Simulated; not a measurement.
**RPA@PBE0/cc-pVDZ run of C3H6 (SMILES C=CC)**

Aim: the vertical ionisation energy of C3H6 at RPA@PBE0/cc-pVDZ, from 2 runs. 

Program for the calculation: unnamed code.

### 1 The molecule

C3H6: 9 atoms, total charge 0, spin state singlet. As SMILES, `C=CC`. Geometry: relaxed at PBE0-D4/def2-TZVP.

Bond lengths: C1–C2 1.325 Å, C2–C3 1.490 Å, C1–H4 1.086 Å, C1–H5 1.084 Å, C2–H6 1.088 Å, C3–H7 1.095 Å, C3–H8 1.095 Å, C3–H9 1.092 Å. Some angles: C1–C2–C3 125.1°, C1–C2–H6 118.7°, C3–C2–H6 116.2°, C2–C1–H4 121.4°, C2–C1–H5 121.6°, C2–C3–H7 111.0°, C2–C3–H8 111.0°, C2–C3–H9 111.5°, H4–C1–H5 117.0°, H7–C3–H8 106.6°.

### 2 The energy at RPA@PBE0/cc-pVDZ

Contents of job.yaml:

```yaml
basis:
  gaussian:
    orbitals: cc-pVDZ
crystal:
  periodic: [false, false, false]
  atoms:
    - {symbol: C, position_ang: [-1.129400, 0.554100, -0.580200]}
    - {symbol: C, position_ang: [0.157600, 0.266300, -0.447400]}
    - {symbol: C, position_ang: [0.744900, -0.543600, 0.656400]}
    - {symbol: H, position_ang: [-1.864800, 0.202700, 0.137400]}
    - {symbol: H, position_ang: [-1.495500, 1.149800, -1.408200]}
    - {symbol: H, position_ang: [0.857000, 0.641500, -1.192300]}
    - {symbol: H, position_ang: [1.261600, -1.425300, 0.264300]}
    - {symbol: H, position_ang: [1.490400, 0.033400, 1.212800]}
    - {symbol: H, position_ang: [-0.021900, -0.879100, 1.357300]}
hamiltonian:
  xc: {name: PBE0}
correlation:
  method: rpa
  frozen_orbitals: {C: 1, H: 0}
accuracy: high
```

Command:

```sh
$ dft run job.yaml --threads 1 --pin off --max-ram 3480MiB --events-out events.jsonl --progress --plain --runs-dir runs
```

Output:

```text
Warning: RAYON_NUM_THREADS=1 ignored (pool sized by the plan → 1); use --threads N
Functional definition: PBE0
  name "PBE0"
  parameter a = 0.25
  parameter kappa = 0.804
  parameter beta = 0.06672455060314922
  exchange = (1 - a)*pbe_x(kappa = kappa, mu = beta*pi^2/3) + a*exact_x
  correlation = pbe_c(beta = beta)
1734 factors; integrals over basis functions are off by at most 3.1e-9 eV
mean field evaluation 1: about -3199.2546 eV, gradient 4.4e1 eV
mean field evaluation 2: about -3199.2483 eV, gradient 4.4e1 eV
mean field evaluation 4: about -3204.3488 eV, gradient 2.8e0 eV
mean field evaluation 8: about -3204.3669 eV, gradient 3.6e-2 eV
mean field evaluation 16: about -3204.3669 eV, gradient 1.7e-7 eV
mean field -3204.36688148 eV, -117.7583108963 hartree, gradient 3.2e-8 eV, S^2 0.000000; 0 other end points of the search recorded, 0 dependent functions left out
3 core orbitals not correlated: weight in the atoms' cores, before any rotation towards them, 1.000 or more for the frozen orbitals, at most 0.000 for the correlated occupied ones
reference -3185.66415359 eV, -117.0709983237 hartree; 9, 9 occupied and 60, 60 virtual orbitals, 1734 factors
Total energy: -3202.96941777 eV, -117.7069550525 hartree
```

Run time: 6.6 s. Hardware: 1 thread of Arm Neoverse V2, shared host; peak memory 0.25 GiB.

### 3 The doublet cation at the same level

Contents of in.yaml:

```yaml
crystal:
  periodic: [false, false, false]
  atoms:
    - symbol: C
      position_ang: [-1.129400, 0.554100, -0.580200]
    - symbol: C
      position_ang: [0.157600, 0.266300, -0.447400]
    - symbol: C
      position_ang: [0.744900, -0.543600, 0.656400]
    - symbol: H
      position_ang: [-1.864800, 0.202700, 0.137400]
    - symbol: H
      position_ang: [-1.495500, 1.149800, -1.408200]
    - symbol: H
      position_ang: [0.857000, 0.641500, -1.192300]
    - symbol: H
      position_ang: [1.261600, -1.425300, 0.264300]
    - symbol: H
      position_ang: [1.490400, 0.033400, 1.212800]
    - symbol: H
      position_ang: [-0.021900, -0.879100, 1.357300]
basis:
  gaussian: {orbitals: cc-pVDZ}
hamiltonian: {xc: pbe0}
total_charge: 1
correlation: {method: rpa, frozen_orbitals: {C: 1, H: 0}}
magnetization: {spin_polarized: true, initial_magnetization: 1}
accuracy: high
```

Command:

```sh
$ dft run in.yaml --threads 1 --pin off --max-ram 3480MiB --events-out events.jsonl --progress --plain --runs-dir runs
```

Output:

```text
Warning: RAYON_NUM_THREADS=1 ignored (pool sized by the plan → 1); use --threads N
Functional definition: PBE0
  name "PBE0"
  parameter a = 0.25
  parameter kappa = 0.804
  parameter beta = 0.06672455060314922
  exchange = (1 - a)*pbe_x(kappa = kappa, mu = beta*pi^2/3) + a*exact_x
  correlation = pbe_c(beta = beta)
1733 factors; integrals over basis functions are off by at most 3.1e-9 eV
mean field evaluation 1: about -3187.4034 eV, gradient 3.7e1 eV
mean field evaluation 2: about -3187.6636 eV, gradient 3.7e1 eV
mean field evaluation 4: about -3194.6559 eV, gradient 2.6e0 eV
mean field evaluation 8: about -3194.7008 eV, gradient 7.6e-2 eV
mean field evaluation 16: about -3194.7009 eV, gradient 2.3e-5 eV
mean field -3194.70089058 eV, -117.4030922826 hartree, gradient 2.4e-8 eV, S^2 0.752334; 0 other end points of the search recorded, 0 dependent functions left out
3 core orbitals not correlated: weight in the atoms' cores, before any rotation towards them, 1.000 or more for the frozen orbitals, at most 0.000 for the correlated occupied ones
reference -3177.15930666 eV, -116.7584509638 hartree; 9, 8 occupied and 60, 61 virtual orbitals, 1733 factors
Total energy: -3193.21054829 eV, -117.3483232139 hartree
```

It took 11 s on 1 thread of Arm Neoverse V2, shared host; peak memory 0.3 GiB.

### 4 Summary of results

Level: RPA@PBE0/cc-pVDZ, 3 core orbitals frozen.

| quantity | value |
| --- | --- |
| singlet C3H6: total energy | -117.70696 Eh |
| singlet C3H6: RPA correlation energy (valence) | -636.0 mEh |
| doublet cation: total energy | -117.34832 Eh |
| doublet cation: RPA correlation energy (valence) | -589.9 mEh |
| doublet cation: ⟨S²⟩ | 0.752 |
| vertical ionisation energy (to the doublet cation) | 9.759 eV |

The vertical ionisation energy comes to 9.76 eV (225 kcal/mol).
